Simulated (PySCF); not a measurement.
# BC (quartet): edits of the settings, part 2 of 2

PySCF 2.14.0; each run moves one setting of the base script, with the edits that it forces. The steps go on from the part before.

## Step 5: PCM, ε = 4.71

Run 3 changes solvent: none (gas phase) → PCM, ε = 4.71; step after the SCF: tda → analyze.

Input file input.py:

```python
from pyscf import gto, dft, solvent

mol = gto.M(
    atom='B 0 0 0; C 0 0 1.373',
    basis='6-311++g**',
    charge=0,
    spin=3,
    symmetry=True,
    verbose=4,
)
mf = dft.UKS(mol, xc='tpss')
mf = solvent.PCM(mf)
mf.with_solvent.eps = 4.71
mf.kernel()
mf.analyze()
print('orbital energies (hartree):', [e[max(0, n-3):n+3].round(4) for e, n in zip(mf.mo_energy, mol.nelec)])
```

On the command line:

```sh
$ OMP_NUM_THREADS=1 python input.py
```

The program printed:

```text
[lines on the frontier levels of each cycle are left out]
[... 30 set-up lines left out, the same as in an earlier log ...]
******** <class 'pyscf.solvent._attach_solvent.PCMSymAdaptedUKS'> ********
method = PCMSymAdaptedUKS
[... 29 set-up lines left out, the same as in an earlier log ...]
******** <class 'pyscf.solvent.pcm.PCM'> (In testing) ********
[... 1 set-up line left out, the same as in an earlier log ...]
WARN: PCM is an experimental feature. It is still in testing.
Features and APIs may be changed in the future.
[... 1 set-up line left out, the same as in an earlier log ...]
lebedev_order = 29 (302 grids per sphere)
eps = 4.71
frozen = False
[... 4 set-up lines left out, the same as in an earlier log ...]
PCM E_diel = -1.09258019068609e-05
Solvent Energy = -1.09258019068609e-05
init E= -62.8045160399557

PCM E_diel = -0.00325878662892378
Solvent Energy = -0.00325878662892378
cycle= 1 E= -62.6865796050204  delta_E= 0.118  |g|= 0.0919  |ddm|= 0.968
PCM E_diel = -0.0012675132859591
Solvent Energy = -0.0012675132859591
cycle= 2 E= -62.6694479207908  delta_E= 0.0171  |g|= 0.171  |ddm|= 0.301
PCM E_diel = -0.00411854358742983
Solvent Energy = -0.00411854358742983
cycle= 3 E= -62.6912235714907  delta_E= -0.0218  |g|= 0.0542  |ddm|= 0.269
PCM E_diel = -0.00326867728146546
Solvent Energy = -0.00326867728146546
cycle= 4 E= -62.6932229139117  delta_E= -0.002  |g|= 0.011  |ddm|= 0.0537
PCM E_diel = -0.00316937118967096
Solvent Energy = -0.00316937118967096
cycle= 5 E= -62.6933317523902  delta_E= -0.000109  |g|= 0.00246  |ddm|= 0.0186
PCM E_diel = -0.0031824712113507
Solvent Energy = -0.0031824712113507
cycle= 6 E= -62.6933406855739  delta_E= -8.93e-06  |g|= 0.000555  |ddm|= 0.00795
PCM E_diel = -0.0031769293045494
Solvent Energy = -0.0031769293045494
cycle= 7 E= -62.6933410848165  delta_E= -3.99e-07  |g|= 0.000105  |ddm|= 0.00117
PCM E_diel = -0.00317824710799937
Solvent Energy = -0.00317824710799937
cycle= 8 E= -62.6933411000407  delta_E= -1.52e-08  |g|= 2.8e-05  |ddm|= 0.000324
PCM E_diel = -0.00317799319579142
Solvent Energy = -0.00317799319579142
cycle= 9 E= -62.6933411007835  delta_E= -7.43e-10  |g|= 5.87e-06  |ddm|= 6.59e-05
PCM E_diel = -0.00317845738013976
Solvent Energy = -0.00317845738013976
Extra cycle  E= -62.6933411007012  delta_E= 8.23e-11  |g|= 1.18e-05  |ddm|= 2.47e-05
converged SCF energy = -62.6933411007012  <S^2> = 3.7543694  2S+1 = 4.0021841
**** SCF Summaries ****
Total Energy =                         -62.693341100701190
Nuclear Repulsion Energy =              11.562502787764021
One-electron Energy =                 -105.970920176918526
Two-electron Energy =                   31.718254745833455
Two-electron Coulomb Energy =           41.074694478410834
DFT Exchange-Correlation Energy =       -9.356439732577378
TODO: total wave-function symmetry for Coov
alpha occupancy for each irrep:     A1  E1x  E1y  E2x  E2y
                                     5    1    1    0    0
beta  occupancy for each irrep:     A1  E1x  E1y  E2x  E2y
                                     4    0    0    0    0
**** MO energy ****
alpha MO #1 (A1 #1), energy= -10.0579556678704 occ= 1
alpha MO #2 (A1 #2), energy= -6.672612534206 occ= 1
alpha MO #3 (A1 #3), energy= -0.669232519063087 occ= 1
alpha MO #4 (A1 #4), energy= -0.334043732313184 occ= 1
alpha MO #5 (E1x #1), energy= -0.290969005315657 occ= 1
alpha MO #6 (E1y #1), energy= -0.290969005315657 occ= 1
alpha MO #7 (A1 #5), energy= -0.250899470563468 occ= 1
alpha MO #8 (E1x #2), energy= -0.0536104883507686 occ= 0
alpha MO #9 (E1y #2), energy= -0.0536104883507686 occ= 0
alpha MO #10 (A1 #6), energy= 0.00972631967208848 occ= 0
alpha MO #11 (A1 #7), energy= 0.030964402902578 occ= 0
alpha MO #12 (E1x #3), energy= 0.0392671141321579 occ= 0
alpha MO #13 (E1y #3), energy= 0.0392671141321579 occ= 0
alpha MO #14 (A1 #8), energy= 0.0797153039218461 occ= 0
alpha MO #15 (E1x #4), energy= 0.102803953331194 occ= 0
alpha MO #16 (E1y #4), energy= 0.102803953331194 occ= 0
alpha MO #17 (A1 #9), energy= 0.151348407452454 occ= 0
alpha MO #18 (A1 #10), energy= 0.236388869930323 occ= 0
alpha MO #19 (E1x #5), energy= 0.337135831590519 occ= 0
alpha MO #20 (E1y #5), energy= 0.337135831590519 occ= 0
alpha MO #21 (A1 #11), energy= 0.3965938324514 occ= 0
alpha MO #22 (A1 #12), energy= 0.468715661876384 occ= 0
alpha MO #23 (E1x #6), energy= 0.547247710316487 occ= 0
alpha MO #24 (E1y #6), energy= 0.547247710316487 occ= 0
alpha MO #25 (A1 #13), energy= 0.633296562116522 occ= 0
alpha MO #26 (E2x #1), energy= 0.711284306285131 occ= 0
alpha MO #27 (E2y #1), energy= 0.711284306285131 occ= 0
alpha MO #28 (A1 #14), energy= 0.766674974590151 occ= 0
alpha MO #29 (E1x #7), energy= 0.824643295312426 occ= 0
alpha MO #30 (E1y #7), energy= 0.824643295312426 occ= 0
alpha MO #31 (A1 #15), energy= 1.28655618790795 occ= 0
alpha MO #32 (E2x #2), energy= 1.3055751386458 occ= 0
alpha MO #33 (E2y #2), energy= 1.3055751386458 occ= 0
alpha MO #34 (E1x #8), energy= 1.64271103990087 occ= 0
alpha MO #35 (E1y #8), energy= 1.64271103990087 occ= 0
alpha MO #36 (E1x #9), energy= 1.82123754648726 occ= 0
alpha MO #37 (E1y #9), energy= 1.82123754648726 occ= 0
alpha MO #38 (A1 #16), energy= 1.85984717245993 occ= 0
alpha MO #39 (A1 #17), energy= 1.99404158241659 occ= 0
alpha MO #40 (E1x #10), energy= 2.6850940132944 occ= 0
alpha MO #41 (E1y #10), energy= 2.6850940132944 occ= 0
alpha MO #42 (A1 #18), energy= 3.14622575480387 occ= 0
alpha MO #43 (A1 #19), energy= 14.3232598822043 occ= 0
alpha MO #44 (A1 #20), energy= 23.5682661362233 occ= 0
beta  MO #1 (A1 #1), energy= -10.0352657149303 occ= 1
beta  MO #2 (A1 #2), energy= -6.65217254535277 occ= 1
beta  MO #3 (A1 #3), energy= -0.585815084283061 occ= 1
beta  MO #4 (A1 #4), energy= -0.25354857942021 occ= 1
beta  MO #5 (E1x #1), energy= -0.186248984690323 occ= 0
beta  MO #6 (E1y #1), energy= -0.186248984690323 occ= 0
beta  MO #7 (A1 #5), energy= -0.159877670380313 occ= 0
beta  MO #8 (E1x #2), energy= 0.0253991805895892 occ= 0
beta  MO #9 (E1y #2), energy= 0.0253991805895892 occ= 0
beta  MO #10 (A1 #6), energy= 0.028269766809343 occ= 0
beta  MO #11 (A1 #7), energy= 0.0517585153215485 occ= 0
beta  MO #12 (E1x #3), energy= 0.0639922927410367 occ= 0
beta  MO #13 (E1y #3), energy= 0.0639922927410367 occ= 0
beta  MO #14 (A1 #8), energy= 0.0926328781768966 occ= 0
beta  MO #15 (E1x #4), energy= 0.13006375524567 occ= 0
beta  MO #16 (E1y #4), energy= 0.13006375524567 occ= 0
beta  MO #17 (A1 #9), energy= 0.169235733507069 occ= 0
beta  MO #18 (A1 #10), energy= 0.280917786714406 occ= 0
beta  MO #19 (E1x #5), energy= 0.381720731360731 occ= 0
beta  MO #20 (E1y #5), energy= 0.381720731360731 occ= 0
beta  MO #21 (A1 #11), energy= 0.46431630119466 occ= 0
beta  MO #22 (A1 #12), energy= 0.514035484962767 occ= 0
beta  MO #23 (E1x #6), energy= 0.607727689368261 occ= 0
beta  MO #24 (E1y #6), energy= 0.607727689368261 occ= 0
beta  MO #25 (A1 #13), energy= 0.717959349413064 occ= 0
beta  MO #26 (E2x #1), energy= 0.804100259562027 occ= 0
beta  MO #27 (E2y #1), energy= 0.804100259562027 occ= 0
beta  MO #28 (A1 #14), energy= 0.827664208344213 occ= 0
beta  MO #29 (E1x #7), energy= 0.932031497459209 occ= 0
beta  MO #30 (E1y #7), energy= 0.932031497459209 occ= 0
beta  MO #31 (A1 #15), energy= 1.40080288083605 occ= 0
beta  MO #32 (E2x #2), energy= 1.41015348785743 occ= 0
beta  MO #33 (E2y #2), energy= 1.41015348785743 occ= 0
beta  MO #34 (E1x #8), energy= 1.72377012022953 occ= 0
beta  MO #35 (E1y #8), energy= 1.72377012022953 occ= 0
beta  MO #36 (E1x #9), energy= 1.8969742964611 occ= 0
beta  MO #37 (E1y #9), energy= 1.8969742964611 occ= 0
beta  MO #38 (A1 #16), energy= 1.9429213110059 occ= 0
beta  MO #39 (A1 #17), energy= 2.10535547479431 occ= 0
beta  MO #40 (E1x #10), energy= 2.77413377889566 occ= 0
beta  MO #41 (E1y #10), energy= 2.77413377889566 occ= 0
beta  MO #42 (A1 #18), energy= 3.25159570247517 occ= 0
beta  MO #43 (A1 #19), energy= 14.3604206219178 occ= 0
beta  MO #44 (A1 #20), energy= 23.6080737537659 occ= 0
 ** Mulliken pop alpha/beta on meta-lowdin orthogonal AOs **
 ** Mulliken pop       alpha | beta **
pop of  0 B 1s        0.99994 | 0.99987
pop of  0 B 2s        0.77419 | 0.39282
pop of  0 B 3s        0.00988 | 0.00213
pop of  0 B 4s        0.00029 | 0.00012
pop of  0 B 5s        0.00032 | 0.00042
pop of  0 B 2px       0.40663 | 0.00000
pop of  0 B 2py       0.40663 | 0.00000
pop of  0 B 2pz       0.62336 | 0.19685
pop of  0 B 3px       0.00193 | 0.00000
pop of  0 B 3py       0.00193 | 0.00000
pop of  0 B 3pz       0.00925 | 0.00769
pop of  0 B 4px       0.00000 | 0.00000
pop of  0 B 4py       0.00000 | 0.00000
pop of  0 B 4pz       0.00041 | 0.00035
pop of  0 B 5px       0.00001 | 0.00000
pop of  0 B 5py       0.00001 | 0.00000
pop of  0 B 5pz       0.00031 | 0.00068
pop of  0 B 3dxy      0.00000 | 0.00000
pop of  0 B 3dyz      0.00184 | 0.00000
pop of  0 B 3dz^2     0.00099 | 0.00109
pop of  0 B 3dxz      0.00184 | 0.00000
pop of  0 B 3dx2-y2    0.00000 | 0.00000
pop of  1 C 1s        0.99996 | 0.99998
pop of  1 C 2s        0.79042 | 0.74234
pop of  1 C 3s        0.01403 | 0.00763
pop of  1 C 4s        0.00069 | 0.00005
pop of  1 C 5s        0.00007 | 0.00004
pop of  1 C 2px       0.58732 | 0.00000
pop of  1 C 2py       0.58732 | 0.00000
pop of  1 C 2pz       0.76924 | 0.64044
pop of  1 C 3px       0.00015 | 0.00000
pop of  1 C 3py       0.00015 | 0.00000
pop of  1 C 3pz       0.00089 | 0.00295
pop of  1 C 4px       0.00001 | 0.00000
pop of  1 C 4py       0.00001 | 0.00000
pop of  1 C 4pz       0.00027 | 0.00045
pop of  1 C 5px       0.00013 | 0.00000
pop of  1 C 5py       0.00013 | 0.00000
pop of  1 C 5pz       0.00009 | 0.00026
pop of  1 C 3dxy      0.00000 | 0.00000
pop of  1 C 3dyz      0.00198 | 0.00000
pop of  1 C 3dz^2     0.00540 | 0.00385
pop of  1 C 3dxz      0.00198 | 0.00000
pop of  1 C 3dx2-y2    0.00000 | 0.00000
In total             7.00000 | 4.00000
 ** Mulliken atomic charges   ( Nelec_alpha | Nelec_beta ) **
charge of  0B =      0.15823  (     3.23975      1.60202 )
charge of  1C =     -0.15823  (     3.76025      2.39798 )
Dipole moment(X, Y, Z, Debye):  0.00000,  0.00000, -2.14602
orbital energies (hartree): [array([-0.291 , -0.291 , -0.2509, -0.0536, -0.0536,  0.0097]), array([-6.6522, -0.5858, -0.2535, -0.1862, -0.1862, -0.1599])]
```

Wall time 3.6 s (1 thread of Arm Neoverse V2, shared host).

Outcome: E(SCF) = -62.693341 Eh (-0.0700 eV from the base), 9 cycles, ⟨S²⟩ = 3.754, μ = 2.15 D.

## Step 6: Damping 0.8

Run 4 changes damping: none → 0.8.

Input file input.py:

```python
from pyscf import gto, dft, tdscf

mol = gto.M(
    atom='B 0 0 0; C 0 0 1.373',
    basis='6-311++g**',
    charge=0,
    spin=3,
    symmetry=True,
    verbose=4,
)
mf = dft.UKS(mol, xc='tpss')
mf.damp = 0.8
mf.diis_start_cycle = 8
mf.kernel()
td = tdscf.TDA(mf)
td.nstates = 8
td.kernel()
td.analyze()
mf.dip_moment()
print('orbital energies (hartree):', [e[max(0, n-3):n+3].round(4) for e, n in zip(mf.mo_energy, mol.nelec)])
```

On the command line:

```sh
$ OMP_NUM_THREADS=1 python input.py
```

The program printed:

```text
[lines on the frontier levels of each cycle are left out]
[... 33 set-up lines left out, the same as in an earlier log ...]
damping factor = 0.8
[... 2 set-up lines left out, the same as in an earlier log ...]
diis_start_cycle = 8
[... 28 set-up lines left out, the same as in an earlier log ...]
init E= -62.8045051141538

cycle= 1 E= -62.6832763686041  delta_E= 0.121  |g|= 0.0999  |ddm|= 0.968

cycle= 2 E= -62.6883234494568  delta_E= -0.00505  |g|= 0.052  |ddm|= 0.0866

cycle= 3 E= -62.6891293649271  delta_E= -0.000806  |g|= 0.0406  |ddm|= 0.0294
cycle= 4 E= -62.6896246278023  delta_E= -0.000495  |g|= 0.0331  |ddm|= 0.0219
cycle= 5 E= -62.6899636228579  delta_E= -0.000339  |g|= 0.0271  |ddm|= 0.0182
cycle= 6 E= -62.690198251518  delta_E= -0.000235  |g|= 0.0223  |ddm|= 0.0153
cycle= 7 E= -62.6903619672068  delta_E= -0.000164  |g|= 0.0184  |ddm|= 0.013
cycle= 8 E= -62.6907351560741  delta_E= -0.000373  |g|= 0.0031  |ddm|= 0.0548
cycle= 9 E= -62.690763344934  delta_E= -2.82e-05  |g|= 0.00194  |ddm|= 0.018
cycle= 10 E= -62.6907550592612  delta_E= 8.29e-06  |g|= 0.00416  |ddm|= 0.00866
cycle= 11 E= -62.6907695130543  delta_E= -1.45e-05  |g|= 0.000626  |ddm|= 0.00653
cycle= 12 E= -62.6907699541294  delta_E= -4.41e-07  |g|= 0.000196  |ddm|= 0.00155
cycle= 13 E= -62.6907699973906  delta_E= -4.33e-08  |g|= 3.42e-05  |ddm|= 0.000447
cycle= 14 E= -62.6907699984693  delta_E= -1.08e-09  |g|= 6.3e-06  |ddm|= 8.53e-05
cycle= 15 E= -62.690769998501  delta_E= -3.17e-11  |g|= 1.49e-06  |ddm|= 9.84e-06
Extra cycle  E= -62.6907699984894  delta_E= 1.16e-11  |g|= 4.13e-06  |ddm|= 7.38e-06
converged SCF energy = -62.6907699984894  <S^2> = 3.7543938  2S+1 = 4.0021963

******** <class 'pyscf.tdscf.uks.TDA'> for <class 'pyscf.dft.uks_symm.SymAdaptedUKS'> ********
nstates = 8
deg_eia_thresh = 1.000e-03
wfnsym = None
conv_tol = 1e-05
eigh lindep = 1e-12
eigh level_shift = 0
eigh max_cycle = 100

Excitation energies (eV)
[1.22060061 1.22060061 2.57214903 5.23456099 5.23456099 6.00273003
 6.00274655 6.46011791]

** Excitation energies and oscillator strengths **
Excited State   1:  E1x      1.22060 eV   1015.76 nm  f=0.0001
       7a ->    8a     -0.13035
       4b ->    5b     -0.98879
Excited State   2:  E1y      1.22060 eV   1015.76 nm  f=0.0001
       7a ->    9a     -0.13035
       4b ->    6b     -0.98879
Excited State   3:   A1      2.57215 eV    482.03 nm  f=0.0543
       5a ->    8a      0.21968
       6a ->    9a      0.21968
       4b ->    7b      0.94507
Excited State   4:  E1x      5.23456 eV    236.86 nm  f=0.0042
       7a ->    8a     -0.98156
       4b ->    5b      0.13084
       4b ->    8b      0.10383
Excited State   5:  E1y      5.23456 eV    236.86 nm  f=0.0042
       7a ->    9a      0.98156
       4b ->    6b     -0.13084
       4b ->    9b     -0.10383
Excited State   6:  E2y      6.00273 eV    206.55 nm  f=0.0000
       5a ->    9a     -0.70620
       6a ->    8a     -0.70620
Excited State   7:  ???      6.00275 eV    206.55 nm  f=0.0000
       5a ->    8a      0.70620
       6a ->    9a     -0.70620
Excited State   8:  ???      6.46012 eV    191.92 nm  f=0.0000
       5a ->    9a     -0.70711
       6a ->    8a      0.70711

** Transition electric dipole moments (AU) **
state          X           Y           Z        Dip. S.      Osc.
  1        -0.0547     -0.0000     -0.0000      0.0030      0.0001
  2        -0.0000     -0.0547     -0.0000      0.0030      0.0001
  3         0.0000      0.0000      0.9281      0.8614      0.0543
  4        -0.1810      0.0000     -0.0000      0.0328      0.0042
  5        -0.0000      0.1810      0.0000      0.0328      0.0042
  6        -0.0000      0.0000      0.0000      0.0000      0.0000
  7         0.0000     -0.0000      0.0000      0.0000      0.0000
  8        -0.0000     -0.0000      0.0000      0.0000      0.0000

** Transition velocity dipole moments (imaginary part, AU) **
state          X           Y           Z        Dip. S.      Osc.
  1        -0.0013     -0.0000     -0.0000      0.0000      0.0000
  2        -0.0000     -0.0013     -0.0000      0.0000      0.0000
  3         0.0000      0.0000     -0.0430      0.0018      0.0130
  4        -0.0363      0.0000      0.0000      0.0013      0.0046
  5        -0.0000      0.0363      0.0000      0.0013      0.0046
  6         0.0000      0.0000      0.0000      0.0000      0.0000
  7         0.0000      0.0000      0.0000      0.0000      0.0000
  8         0.0000     -0.0000      0.0000      0.0000      0.0000

** Transition magnetic dipole moments (imaginary part, AU) **
state          X           Y           Z
  1        -0.0000      0.6581     -0.0000
  2        -0.6581      0.0000      0.0000
  3         0.0000      0.0000      0.0000
  4        -0.0000     -1.1001      0.0000
  5        -1.1001     -0.0000     -0.0000
  6        -0.0000     -0.0000      0.0000
  7        -0.0000      0.0000     -0.0000
  8        -0.0000      0.0000     -0.0000
Dipole moment(X, Y, Z, Debye):  0.00000,  0.00000, -1.58170
orbital energies (hartree): [array([-0.2941, -0.2941, -0.252 , -0.0566, -0.0566,  0.007 ]), array([-6.653 , -0.589 , -0.2516, -0.1901, -0.1901, -0.1637])]
```

Wall time 34 s (1 thread of Arm Neoverse V2, shared host).

Result: E(SCF) = -62.690770 Eh (no change), 15 cycles, ⟨S²⟩ = 3.754, μ = 1.58 D, excitations 1.22, 1.22, 2.57, 5.23, 5.23 eV.

The script also starts DIIS later, which adds to the count of cycles.

The absorption lines that the run found.

excitation energy (eV) (relative intensity): 2.57 (100), 5.23 (15)

## Step 7: Side by side

What follows sums up all 2 parts.

| run | E(SCF) (hartree) | from base (eV) | cycles | gap, α spin (eV) | SCF dipole (D) | after the SCF |
| --- | --- | --- | --- | --- | --- | --- |
| base | -62.690770 | 0 | 10 | 5.32 | 1.58 | lowest root found 1.22 eV |
| blyp | -62.653553 | not comparable | 8 | 5.22 | 1.20 | lowest root found 0.94 eV |
| pcseg-1 | -62.662723 | +0.7632 | 10 | 5.38 | 1.53 | lowest root found 1.15 eV |
| PCM, ε = 4.71 | -62.693341 | -0.0700 | 9 | 5.37 | 2.15 | n/a |
| damping 0.8 | -62.690770 | 0.0000 | 15 | 5.32 | 1.58 | lowest root found 1.22 eV |

Distance from each run's final energy (log10 hartree) by cycle:

| run | cycle 1 | cycle 2 | cycle 3 | cycle 5 | cycle 8 | cycle 12 |
| --- | --- | --- | --- | --- | --- | --- |
| base | -2.1 | -1.2 | -2.7 | -4.9 | -8.6 | done |
| blyp | -1.9 | -0.8 | -3.5 | -6.0 | -9.0 | done |
| pcseg-1 | -2.2 | -1.4 | -2.7 | -4.8 | -8.8 | done |
| PCM, ε = 4.71 | -2.2 | -1.6 | -2.7 | -5.0 | -9.2 | done |
| damping 0.8 | -2.1 | -2.6 | -2.8 | -3.1 | -4.5 | -7.4 |

What this shows: With damping 0.8 the SCF ends at the base energy. Of the runs whose energies can be compared, “pcseg-1” moves the SCF energy most (+0.763 eV). pcseg-1 (28 functions) gives an energy 0.76 eV higher than 6-311++g** (44). A continuum solvent with ε = 4.71 lowers the energy by 0.070 eV. Total energies of different functionals can't be compared with each other; differences within one functional can. The base needs 10 cycles and the run with damping 0.8 needs 15.
